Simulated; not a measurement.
Input file for the program: R-revPBE/def2-TZVPPD on H2O (SMILES O). Files ending in .json are basis or fitting sets from the Basis Set Exchange.

Input:
```yaml
crystal:
  periodic: [false, false, false]
  atoms:
    - {symbol: O, position_ang: [-0.03098846, 0.48258715, 0.03750103]}
    - {symbol: H, position_ang: [-0.75444394, 0.09814165, -0.46915380]}
    - {symbol: H, position_ang: [0.77515782, 0.20624057, -0.41157500]}
basis:
  gaussian:
    orbitals: def2-TZVPPD.json
hamiltonian:
  xc: {name: revPBE}
scf: {lower_state_search: off}
```

It printed:

```
WARN dft: RAYON_NUM_THREADS=1 ignored (pool sized by the plan → 1); use --threads N
Functional definition: revPBE
these checks for a lower state are left out or cut short: stability, starts, cluster_reference, orbital_swaps, neighbouring_geometries, increment
integrals: 0.01 GiB planned
302 factors; their error is unknown
mean field: 0.11 GiB planned
mean field evaluation 1: about -2074.6696 eV, gradient 5.9e1 eV
mean field evaluation 2: about -2045.2489 eV, gradient 1.3e2 eV
mean field evaluation 4: about -2080.1418 eV, gradient 1.1e0 eV
mean field evaluation 8: about -2080.1410 eV, gradient 2.0e-2 eV
mean field -2080.14100867 eV, -76.4437720984 hartree, gradient 1.1e-6 eV, S^2 0.000000; 0 other end points of the search recorded, 0 dependent functions left out
reference -2080.14105803 eV, -76.4437739122 hartree; 5, 5 occupied and 69, 69 virtual orbitals, 302 factors
Total energy: -2080.14105803 eV, -76.4437739122 hartree
Checks for a lower state left out: stability, starts, cluster_reference, orbital_swaps, neighbouring_geometries, increment
```

Self-consistency was reached.

Cost: around 0.4 core-seconds (rough).
